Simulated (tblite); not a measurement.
Compound: C₄H₆N (doublet state).
Cartesian coordinates in Å at the GFN2-xTB level; atoms count from 1:
```xyz
11
C4H6N angstrom
C      0.2610    2.4253   -1.1184
C      0.2386    1.2699   -0.8123
C      0.1610   -0.1583   -0.3969
C     -1.1513   -0.3968    0.3414
N      1.2756   -0.5362    0.4221
H      0.1983   -0.7584   -1.3157
H     -1.2028    0.2247    1.2334
H     -1.9923   -0.1504   -0.3012
H     -1.2190   -1.4418    0.6364
H      2.1672   -0.4028   -0.0370
H      1.2690   -0.0725    1.3223
```

Method: GFN2-xTB as coded in tblite; computed harmonic values from a numerical Hessian at the method's own geometry, unscaled. The method is semi-empirical: single wavenumbers can be off by several per cent or more. One conformer, not necessarily the lowest. Open shells enter through the occupations alone, without spin polarisation, and single modes of such species can be off by tens of per cent.

Harmonic wavenumbers (cm⁻¹): 156.9, 171.8, 211.4, 301.5, 359.8, 376.6, 460.7, 806.6, 843.5, 954.2, 971.7, 1046.2, 1145.4, 1188.3, 1238.6, 1305.2, 1398.4, 1478.0, 1483.6, 1525.9, 2278.9, 2892.9, 3031.2, 3034.0, 3053.7, 3409.9, 3450.7.

A = 8422, B = 4268, C = 3118 MHz; mass 68.050 u (most abundant isotopes); point group C1, symmetry number 1; spin multiplicity 2.

**Question.** What is the zero-point energy?

**Answer.** ½Σν̃ = 19288 cm⁻¹ = 55.15 kcal/mol.

**Question.** Give the ideal-gas entropy at 200 K and 1 bar in the rigid-rotor, harmonic-oscillator model (classical rotation).

**Answer.** Translation 36.61, rotation 24.27, vibration 7.21, spin (R ln 2) 1.38: S = 69.5 cal/(mol K).

**Question.** And Cp and H(200 K) − H(0)?

**Answer.** Cp = 18.38 cal/(mol K), of which vibrations give 10.43 (their classical limit is 27 R = 53.7); H(200 K) − H(0) = 2.52 kcal/mol without the zero-point energy, 0.93 from vibrations.

**Question.** Which modes carry the vibrational entropy at 200 K?

**Answer.** 156.9 cm⁻¹: 1.85; 171.8 cm⁻¹: 1.69; 211.4 cm⁻¹: 1.34; 301.5 cm⁻¹: 0.80; 359.8 cm⁻¹: 0.57; 376.6 cm⁻¹: 0.52 cal/(mol K); the other 21 give 0.45 together.

**Question.** How do the functions run with temperature in this model?

**Answer.** 
| T (K) | S (cal/(mol K)) | Cp (cal/(mol K)) | H − H(0) (kcal/mol) | G − H(0) (kcal/mol) | ln q(vib) |
| --- | --- | --- | --- | --- | --- |
| 100 | 58.8 | 12.6 | 0.95 | -4.93 | 0.27 |
| 300 | 77.8 | 23.2 | 4.60 | -18.76 | 2.51 |
| 500 | 91.9 | 32.2 | 10.17 | -35.77 | 5.01 |
| 800 | 109.2 | 41.4 | 21.31 | -66.03 | 8.66 |
| 1000 | 118.9 | 45.6 | 30.02 | -88.85 | 10.94 |

q(vib) and H(0) count from the zero-point level.

Hindered rotation and anharmonicity are outside this model. Other conformers, if any are populated, would add a mixing term that is left out. The structure is chiral; the term R ln 2 for an equal mix with its mirror image is left out.

Timing: the GFN2-xTB harmonic vibrations run behind this (11 atoms in its input) took 0.13 s on one thread of Arm Neoverse V2, with a peak memory of 0.18 GiB. The host was shared with other jobs.
